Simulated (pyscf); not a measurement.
# Addition across a multiple bond or ene-type step: O=V(Cl)(Cl)–Cl + hydrogen (H₂) → HO–VH(Cl)(Cl)–Cl

Gas phase, singlet surface, charge 0. Bonds broken: H6–H7. Bonds formed: O1–H6, V2–H7. Optimised with ωB97X-D3(BJ)/def2-SVP in PySCF.

Transition state (Å):

```xyz
7

O      0.4373     0.7916     0.3780
V     -0.7079    -0.2736    -0.0353
Cl     0.2751    -2.0071    -0.8972
Cl    -2.4550     0.8440    -0.6769
Cl    -1.7051    -1.3505     1.5440
H      0.3958     0.8425    -0.8047
H     -0.2759     0.2586    -1.5724
```

One imaginary mode, 1676i cm⁻¹; descent along it reached the two sides named.

| bond | change | reactant side (Å) | saddle | product side |
|---|---|---|---|---|
| H6–H7 | breaks | 0.760 | 1.175 | 3.1 |
| O1–H6 | forms | 3.2 | 1.185 | 0.971 |
| V2–H7 | forms | 3.4 | 1.683 | 1.527 |

Electronic energies relative to the separated reactants (kcal/mol):

```tsv
level	barrier	reaction energy	reverse barrier
ωB97X-D3(BJ)/def2-TZVP	48.2	+22.7	25.5
PBE/def2-TZVP	41.8	+25.6	16.2
r²SCAN/def2-TZVP	43.8	+25.5	18.3
B3LYP-D3(BJ)/def2-TZVP	46.9	+23.6	23.4
PBE0-D3(BJ)/def2-TZVP	42.9	+20.5	22.4
M06-2X/def2-TZVP	48.5	+18.3	30.3
ωB97M-D3(BJ)/def2-TZVP	47.0	+20.7	26.2
HF/def2-TZVP	59.6	+11.5	48.1
```

With ωB97M-D3(BJ)/def2-TZVP energies and thermal terms (ideal gas, 1 atm, RRHO with modes under 100 cm⁻¹ raised to 100, one conformer, R ln 2 for chiral ones without a mode under 150 cm⁻¹), in kcal/mol:

```csv
T (K),ΔH‡,ΔG‡,ΔH,ΔG
298,47.8,55.9,+24.2,+31.4
600,46.8,64.5,+24.0,+38.9
900,46.6,73.4,+24.3,+46.2
1200,46.7,82.3,+24.9,+53.5
```

At the saddle there is also a short H–V contact that neither side keeps. From the product side, [HO–V(Cl)(Cl)–Cl]• + H• lies, by one bond made or cut, 9.2 kcal/mol under this saddle at ωB97M-D3(BJ)/def2-TZVP. The same reactants have a lower exit, to O=VH(Cl)–Cl + HCl (barrier +34.0 kcal/mol at ωB97M-D3(BJ)/def2-TZVP, against +47.0 kcal/mol here). This is the saddle that the search found; another between the same sides may lie lower.
